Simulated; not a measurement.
Debugging a geometry optimisation of C2H3S (charge -1), SMILES C=C[S-] (unnamed code's Python interface).

`opt_c2h3s.py`
```python
"""Geometry optimisation of C2H3S(-)."""

import itertools

import dft as az
from ase import Atoms
from ase.data import atomic_numbers, covalent_radii
import numpy as np


def main() -> None:
    atoms = Atoms(["C", "C", "S", "H", "H", "H"], positions=[
        [-0.7355, -0.1254, -0.0297],
        [0.5602, 0.2071, 0.0217],
        [1.9346, -0.8233, 0.0878],
        [-1.0363, -1.1673, -0.0337],
        [-1.5037, 0.6356, -0.0682],
        [0.7807, 1.2733, 0.0221],
    ])
    system = az.Crystal.molecule_from_ase(atoms)

    model = (
        system.calculation()
        .functional("PBE0", dispersion="d4")
        .charge(-1)
    )
    symbols = [site.symbol for site in system.cartesian_sites]
    start = np.array([site.position_ang for site in system.cartesian_sites], dtype=float)
    def progress(event):
        if event["event"] == "relax_step":
            row = event["data"]
            print(f"step {row['step']:3d}  E = {row['lagrangian_ev']:.6f} eV  largest force component {row['allowed_force_max_ev_ang']:.4f} eV/A")


    r = model.relax(force_tolerance=0.005, max_steps=30).session().plan().execute(on_event=progress).report
    end = np.array(r["positions_ang"])

    for key in ("converged", "free_energy_ev", "reference_energy_ev", "n_frozen", "n_occupied", "n_virtual"):
        print(f"{key:22s} {r[key]}")

    # pairs closer than 1.2 times the sum of covalent radii, before or after
    radius = [covalent_radii[atomic_numbers[s]] for s in symbols]
    span = lambda where, i, j: np.linalg.norm(where[i] - where[j])
    bonded = [(i, j) for i, j in itertools.combinations(range(len(symbols)), 2) if min(span(start, i, j), span(end, i, j)) < 1.2 * (radius[i] + radius[j])]
    print("pair        before    after (A)")
    for i, j in bonded:
        print(f"{symbols[i]}{i}-{symbols[j]}{j}".ljust(10), f"{span(start, i, j):8.4f} {span(end, i, j):8.4f}")

    charges = r["charge_distribution"]
    dipole = np.array(charges["dipole_moment_e_ang"]) * 4.803205
    print("dipole (D): {:.3f} {:.3f} {:.3f}, length {:.3f}".format(*dipole, np.linalg.norm(dipole)))
    print("atom  Mulliken   Lowdin")
    for symbol, m, l in zip(symbols, charges["mulliken_charges_e"], charges["lowdin_charges_e"]):
        print(f"{symbol:4s} {m:9.3f} {l:8.3f}")


if __name__ == "__main__":
    main()
```

```console
$ python opt_c2h3s.py
Traceback (most recent call last):
  File "opt_c2h3s.py", line 58, in <module>
    main()
    ~~~~^^
  File "opt_c2h3s.py", line 35, in main
    r = model.relax(force_tolerance=0.005, max_steps=30).session().plan().execute(on_event=progress).report
        ~~~~~~~~~~~~~~~~~~~~~~~~~~~~~~~~~~~~~~~~~~~~~~~~~~~~~~~~^^
  ...
dft.RefusalError: crystal.periodic: [false, false, false] — plane waves serve no molecule in free space; run it in a periodic box (the manual's SCF settings, § Molecules in a box). Leave crystal.periodic out and type crystal.lattice, kpoints, scf.occupations.method, an open shell's moments and, for an ion, output.charged_corrections. Or set basis.gaussian
$ echo $?
1
```
(Library frames cut from the traceback.)

Why does it end like this?

The fault: no basis is stated. The cap on steps that the faulty run carried goes too. Mended:

```diff
--- before
+++ after
@@ -23,2 +23,3 @@
         system.calculation()
+        .basis(gaussian="cc-pVDZ")
         .functional("PBE0", dispersion="d4")
@@ -34,3 +35,3 @@
 
-    r = model.relax(force_tolerance=0.005, max_steps=30).session().plan().execute(on_event=progress).report
+    r = model.relax(force_tolerance=0.005).session().plan().execute(on_event=progress).report
     end = np.array(r["positions_ang"])
```

With that change:

```console
$ python opt_c2h3s.py
step   1  E = -12952.106646 eV  largest force component 0.7709 eV/A
step   2  E = -12952.133914 eV  largest force component 0.1933 eV/A
step   3  E = -12952.136262 eV  largest force component 0.0241 eV/A
step   4  E = -12952.136373 eV  largest force component 0.0132 eV/A
step   5  E = -12952.136379 eV  largest force component 0.0011 eV/A
converged              True
free_energy_ev         -12952.136396196367
reference_energy_ev    -12952.037878559373
n_frozen               0
n_occupied             [16, 16]
n_virtual              [45, 45]
pair        before    after (A)
C0-C1        1.3387   1.3590
C0-H3        1.0845   1.0958
C0-H4        1.0820   1.0975
C1-S2        1.7190   1.7298
C1-H5        1.0888   1.1084
dipole (D): -1.632 1.267 -0.079, length 2.068
atom  Mulliken   Lowdin
C       -0.132   -0.233
C       -0.110   -0.307
S       -0.642   -0.380
H       -0.033   -0.025
H       -0.052   -0.027
H       -0.031   -0.027
```

What to keep in mind:
- Total energies depend on the basis set; only differences at equal settings carry meaning.
- The end point is the stationary point reached from this start; no frequency run checks that it is a minimum, and the basis set is modest.
- The Löwdin charges here are taken after orthogonalising the functions within each atom; they differ from plain Löwdin charges, and their signs can be unphysical.
- An ion's dipole depends on the origin; the program takes it about the centre of nuclear charge.
- Total less reference energy is the dispersion correction.
- Anions want diffuse functions, which this basis lacks.
- Timing: 9.4 s on 1 thread of Arm Neoverse V2, with other jobs on the host, peak memory 0.19 GiB.

(Lines on the test bed's own set-up are left out of the output.)
